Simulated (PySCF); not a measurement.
# SiH2Cl2 (dichlorosilane (DCS)): QCISD(T)/STO-6G

Aim: the energy change on altering one bond length of SiH2Cl2 (dichlorosilane (DCS)) at QCISD(T)/STO-6G, from 2 runs. Input form: a Python script.

Program for the calculation: PySCF 2.14.0.

11 further runs of the same task are left out: 11 set aside as unsound or not needed.

## 1. The structure to begin with

SiH2Cl2: 5 atoms, total charge 0, spin state singlet. SMILES: `Cl[SiH2]Cl`. The shape is that of a PBE0-D4/def2-TZVP optimisation.

Bond lengths: Cl1–Si2 2.040 Å, Si2–Cl3 2.040 Å, Si2–H4 1.476 Å, Si2–H5 1.476 Å. Angles: Cl1–Si2–Cl3 110.1°, Cl1–Si2–H4 108.5°, Cl1–Si2–H5 108.5°, Cl3–Si2–H4 108.5°, Cl3–Si2–H5 108.5°, H4–Si2–H5 112.7°.

## 2. The energy at QCISD(T)/STO-6G

File job.py:

```python
# Cl[SiH2]Cl
from pyscf import gto, scf, cc

mol = gto.M(
    atom=[
    ('Cl', (-1.036100, -0.393400, 1.609300)),
    ('Si', (0.136800, -0.071700, -0.028900)),
    ('Cl', (-0.799200, 1.196800, -1.324000)),
    ('H', (0.352000, -1.362200, -0.711200)),
    ('H', (1.396500, 0.556600, 0.413400)),
],
    charge=0,
    basis='sto-6g',
    max_memory=1860,
    verbose=4,
    spin=0,
)

myscf = scf.RHF(mol)
myscf.conv_tol = 1e-10
myscf.kernel()
if not myscf.converged:
    myscf = myscf.newton().run(myscf.mo_coeff, myscf.mo_occ)

mycc = cc.QCISD(myscf, frozen=15)
mycc.kernel()
e_t = mycc.qcisd_t()
e_tot = mycc.e_tot + e_t
print('E = %.10f Eh' % e_tot)
```

On the command line:

```
$ OMP_NUM_THREADS=1 python job.py
```

Output:

```text
PySCF version 2.14.0

[INPUT] num. atoms = 5
[INPUT] num. electrons = 50
[INPUT] charge = 0
[INPUT] spin (= nelec alpha-beta = 2S) = 0
[INPUT] symmetry False subgroup None
[INPUT] Mole.unit = angstrom
[INPUT] Symbol           X                Y                Z      unit          X                Y                Z       unit  Magmom
[INPUT]  1 Cl    -1.036100000000  -0.393400000000   1.609300000000 AA   -1.957945237662  -0.743418257404   3.041136252263 Bohr   0.0
[INPUT]  2 Si     0.136800000000  -0.071700000000  -0.028900000000 AA    0.258514533841  -0.135493363131  -0.054613085000 Bohr   0.0
[INPUT]  3 Cl    -0.799200000000   1.196800000000  -1.324000000000 AA   -1.510269118752   2.261624225879  -2.501997388924 Bohr   0.0
[INPUT]  4 H      0.352000000000  -1.362200000000  -0.711200000000 AA    0.665183595847  -2.574184926883  -1.343973219791 Bohr   0.0
[INPUT]  5 H      1.396500000000   0.556600000000   0.413400000000 AA    2.639002532955   1.051821560933   0.781212779895 Bohr   0.0

nuclear repulsion = 191.96342107857
number of shells = 17
number of NR pGTOs = 174
number of NR cGTOs = 29
basis = sto-6g
ecp = {}

******** <class 'pyscf.scf.hf.RHF'> ********
method = RHF
initial guess = minao
damping factor = 0
level_shift factor = 0
DIIS = <class 'pyscf.scf.diis.CDIIS'>
diis_start_cycle = 1
diis_space = 8
diis_damp = 0
SCF conv_tol = 1e-10
SCF conv_tol_grad = None
SCF max_cycles = 50
direct_scf = True
direct_scf_tol = 1e-13
Set gradient conv threshold to 1e-05
Initial guess from minao.
init E= -1204.60455609586
  HOMO = -0.383182727448893  LUMO = 0.164082677253808  gap/eV = 14.89185
cycle= 1 E= -1205.08534373515  delta_E= -0.481  |g|= 0.295  |ddm|=  2.4
  HOMO = -0.379864605786514  LUMO = 0.24977511328847  gap/eV = 17.13337
cycle= 2 E= -1205.13455350716  delta_E= -0.0492  |g|= 0.0547  |ddm|= 0.76
  HOMO = -0.394551221666048  LUMO = 0.290669113196926  gap/eV = 18.64580
cycle= 3 E= -1205.13585827394  delta_E= -0.0013  |g|= 0.0126  |ddm|= 0.103
  HOMO = -0.39733992828951  LUMO = 0.291033262978919  gap/eV = 18.73159
cycle= 4 E= -1205.13599602426  delta_E= -0.000138  |g|= 0.00157  |ddm|= 0.0451
  HOMO = -0.397343807140919  LUMO = 0.290911569204853  gap/eV = 18.72838
cycle= 5 E= -1205.13599832938  delta_E= -2.31e-06  |g|= 0.000178  |ddm|= 0.00643
  HOMO = -0.397333984475061  LUMO = 0.290961851598972  gap/eV = 18.72948
cycle= 6 E= -1205.13599835729  delta_E= -2.79e-08  |g|= 2.31e-05  |ddm|= 0.000707
  HOMO = -0.397336267186215  LUMO = 0.290954168332132  gap/eV = 18.72934
cycle= 7 E= -1205.1359983578  delta_E= -5.09e-10  |g|= 4.97e-06  |ddm|= 9.23e-05
  HOMO = -0.397336602096056  LUMO = 0.290954707757501  gap/eV = 18.72936
cycle= 8 E= -1205.13599835783  delta_E= -2.66e-11  |g|= 8.01e-07  |ddm|= 2.31e-05
  HOMO = -0.397336512379565  LUMO = 0.290954677401882  gap/eV = 18.72936
Extra cycle  E= -1205.13599835783  delta_E= 6.82e-13  |g|= 2.97e-07  |ddm|= 2.3e-06
converged SCF energy = -1205.13599835783

******** <class 'pyscf.cc.qcisd.QCISD'> ********
QCISD nocc = 10, nmo = 14
frozen orbitals 15
max_cycle = 50
direct = 0
conv_tol = 1e-07
conv_tol_normt = 1e-05
diis_space = 6
diis_start_cycle = 0
diis_start_energy_diff = 1e+09
Init t2, MP2 energy = -1205.18155355691  E_corr(MP2) -0.045555199084693
Init E_corr(QCISD) = -0.0455551990847485
cycle = 1  E_corr(QCISD) = -0.0568633039738703  dE = -0.0113081049  norm(t1,t2) = 0.0379123
cycle = 2  E_corr(QCISD) = -0.0609957067512297  dE = -0.00413240278  norm(t1,t2) = 0.0135472
cycle = 3  E_corr(QCISD) = -0.0631670331347405  dE = -0.00217132638  norm(t1,t2) = 0.00499057
cycle = 4  E_corr(QCISD) = -0.0632398190561786  dE = -7.27859214e-05  norm(t1,t2) = 0.000536281
cycle = 5  E_corr(QCISD) = -0.0632378531346668  dE = 1.96592151e-06  norm(t1,t2) = 0.000206562
cycle = 6  E_corr(QCISD) = -0.0632394974057052  dE = -1.64427104e-06  norm(t1,t2) = 3.54651e-05
cycle = 7  E_corr(QCISD) = -0.0632397201908687  dE = -2.22785164e-07  norm(t1,t2) = 9.77172e-06
cycle = 8  E_corr(QCISD) = -0.0632397202461282  dE = -5.52595053e-11  norm(t1,t2) = 2.26742e-06
QCISD converged
E(QCISD) = -1205.199238078072  E_corr = -0.06323972024612824
QCISD(T) correction = -0.000839780240190947
E = -1205.2000778583 Eh
```

It took 1.2 s on 1 thread of Arm Neoverse V2, shared host; peak memory 0.1 GiB.

## 3. The distorted shape

File mol.xyz:

```xyz
5

Cl    -0.287293    -1.408209     2.645390
Si     0.885607    -1.086509     1.007190
Cl    -0.799200     1.196800    -1.324000
H      1.100807    -2.377009     0.324890
H      2.145307    -0.458209     1.449490
```

File run.py:

```python
from pyscf import gto, scf, cc

molecule = gto.Mole()
molecule.atom = 'mol.xyz'
molecule.basis = 'sto-6g'
molecule.max_memory = 1860
molecule.verbose = 4
molecule.build()

mf = scf.RHF(molecule)
mf.conv_tol = 1e-10
mf.kernel()
if not mf.converged:
    mf = mf.newton().run(mf.mo_coeff, mf.mo_occ)

mycc = cc.QCISD(mf, frozen=15)
mycc.kernel()
e_t = mycc.qcisd_t()
etot = mycc.e_tot + e_t
print('E = %.10f Eh' % etot)
```

On the command line:

```
$ OMP_NUM_THREADS=1 python run.py
```

Output:

```text
PySCF version 2.14.0

[INPUT] num. atoms = 5
[INPUT] num. electrons = 50
[INPUT] charge = 0
[INPUT] spin (= nelec alpha-beta = 2S) = 0
[INPUT] symmetry False subgroup None
[INPUT] Mole.unit = angstrom
[INPUT] Symbol           X                Y                Z      unit          X                Y                Z       unit  Magmom
[INPUT]  1 Cl    -0.287293000000  -1.408209000000   2.645390000000 AA   -0.542905087505  -2.661129336148   4.999062592663 Bohr   0.0
[INPUT]  2 Si     0.885607000000  -1.086509000000   1.007190000000 AA    1.673554683998  -2.053204441875   1.903313255401 Bohr   0.0
[INPUT]  3 Cl    -0.799200000000   1.196800000000  -1.324000000000 AA   -1.510269118752   2.261624225879  -2.501997388924 Bohr   0.0
[INPUT]  4 H      1.100807000000  -2.377009000000   0.324890000000 AA    2.080223746004  -4.491896005626   0.613953120610 Bohr   0.0
[INPUT]  5 H      2.145307000000  -0.458209000000   1.449490000000 AA    4.054042683112  -0.865889517811   2.739139120296 Bohr   0.0

nuclear repulsion = 148.685505426388
number of shells = 17
number of NR pGTOs = 174
number of NR cGTOs = 29
basis = sto-6g
ecp = {}

[... 43 lines left out ...]
converged SCF energy = -1204.8989622395
[... 11 lines left out ...]
Init t2, MP2 energy = -1204.98518164539  E_corr(MP2) -0.086219405891098
[... 22 lines left out ...]
QCISD converged
[... 2 lines left out ...]
E = -1205.0462581889 Eh
```

Run time: 1.2 s. Hardware: 1 thread of Arm Neoverse V2, shared host; peak memory 0.1 GiB.

## 4. Outcome

At QCISD(T)/STO-6G, 15 core orbitals frozen:

| quantity | value |
| --- | --- |
| first shape: total energy | -1205.20008 Eh |
| first shape: dipole moment (Hartree–Fock density) | 2.96 D |
| first shape: HOMO energy (Hartree–Fock orbitals) | -10.81 eV |
| first shape: LUMO energy (Hartree–Fock orbitals) | 7.92 eV |
| first shape: HOMO–LUMO gap (Hartree–Fock orbitals) | 18.73 eV |
| first shape: correlation energy (15 core orbitals frozen) | -64.1 mEh |
| first shape: (T) correction | -0.84 mEh |
| first shape: T1 diagnostic | 0.005 |
| distorted shape: total energy | -1205.04626 Eh |
| distorted shape: dipole moment (Hartree–Fock density) | 7.78 D |
| distorted shape: HOMO energy (Hartree–Fock orbitals) | -6.18 eV |
| distorted shape: LUMO energy (Hartree–Fock orbitals) | -0.48 eV |
| distorted shape: HOMO–LUMO gap (Hartree–Fock orbitals) | 5.71 eV |
| distorted shape: correlation energy (15 core orbitals frozen) | -147.3 mEh |
| distorted shape: (T) correction | -4.48 mEh |
| distorted shape: T1 diagnostic | 0.089 |
| energy change with the Si2–Cl3 bond stretched from 2.040 to 3.672 Å | 4.186 eV |

In words: One bond (distorted shape) is far stretched, which a spin-restricted single reference describes badly; perturbation theory on it can break down and give far too much correlation. With the Si2–Cl3 bond stretched from 2.040 to 3.672 Å the energy rises by 4.19 eV (404 kJ/mol). The first shape isn't relaxed at this level, so the change isn't measured from a minimum. A restricted reference can't describe the breaking bond well at this length. The minimal basis adds a large error of its own. The triples (first shape) make up 1.3 % of the correlation energy. The T1 diagnostic (distorted shape) of 0.089 is above the customary mark for such species, so a single reference may not serve. Mulliken charges (distorted shape) of the mean-field density run from -0.51 on Cl3 to +0.93 on Si2. The triples (distorted shape) make up 3.0 % of the correlation energy.
